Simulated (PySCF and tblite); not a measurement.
Values are calculated unless marked as measured or tabulated.
**C3H7F, numbered as in [CH3:1][CH2:2][CH2:3][F:4]: conformational analysis**

Search: ETKDG and KDG, MMFF94s, GFN2-xTB, 90 starts; geometries at PBE0-D3(BJ)/def2-SVP. Weights use PBE0-D3(BJ)/def2-TZVP energies plus GFN2-xTB zero-point and thermal terms (modes under about 100 cm⁻¹ blended into free rotors). Symmetry numbers and mirror images are counted. Conformers within 4 kcal/mol (GFN2-xTB free energy) were kept, 5 at most. GIAO shieldings: PBE0/pcSseg-1. Shifts are against TMS (¹H), TMS (¹³C), CFCl3 (¹⁹F) at the same level. Codes: tblite and PySCF.

Torsions listed: C1–C2–C3–F4. Of a mirror pair one member is shown.

```csv
conformer,shape,symmetry,E(GFN2) kcal/mol,E(DFT) kcal/mol,G(298.15 K) kcal/mol,weight %,dipole D
1,60°,C1 (pair),0.28,0.00,0.00,72.0,1.74
2,179°,Cs,0.00,0.20,0.56,28.0,1.84
```

Weights (%) against temperature:

| T (K) | 1 | 2 | S(mix) cal/mol/K |
| --- | --- | --- | --- |
| 200 | 75.1 | 24.9 | 2.15 |
| 250 | 73.3 | 26.7 | 2.16 |
| 298.15 | 72.0 | 28.0 | 2.17 |
| 350 | 71.1 | 28.9 | 2.17 |
| 400 | 70.4 | 29.6 | 2.18 |

Averaged shifts at 298.15 K. ¹H: 4.35 (H3, 2H), 1.50 (H2, 2H), 1.01 (H1, 3H) ppm. ¹³C: 85.3 (C3), 27.0 (C2), 11.1 (C1) ppm. ¹⁹F: -241.9 (F4) ppm.

Coordinates of conformer 1 (Å):

```xyz
11

C     1.195   -0.476    0.088
C     0.137    0.600   -0.093
C    -1.273    0.055   -0.085
F    -1.538   -0.575    1.110
H     1.163   -1.212   -0.731
H     2.207   -0.046    0.113
H     1.033   -1.020    1.031
H     0.285    1.136   -1.046
H     0.223    1.357    0.705
H    -2.011    0.864   -0.220
H    -1.415   -0.681   -0.897
```

Coordinates of conformer 2 (Å):

```xyz
11

C    -1.276    0.101   -0.258
C     0.061   -0.593   -0.058
C     1.170    0.376    0.284
F     2.353   -0.295    0.474
H    -2.066   -0.622   -0.508
H    -1.593    0.636    0.651
H    -1.231    0.838   -1.076
H     0.351   -1.145   -0.968
H    -0.007   -1.339    0.750
H     1.312    1.113   -0.526
H     0.932    0.932    1.209
```

Unscaled ¹⁹F shifts at such levels can be off by tens of ppm; differences between conformers or isomers are more reliable. Shifts are unscaled: against experiment ¹³C can be off by 15 ppm or more and ¹H by 0.8 ppm.

Search and properties took 17 s on 1 thread of Arm Neoverse V2, shared host (rough), launched as `OMP_NUM_THREADS=1 python ens_run.py task.json out`.
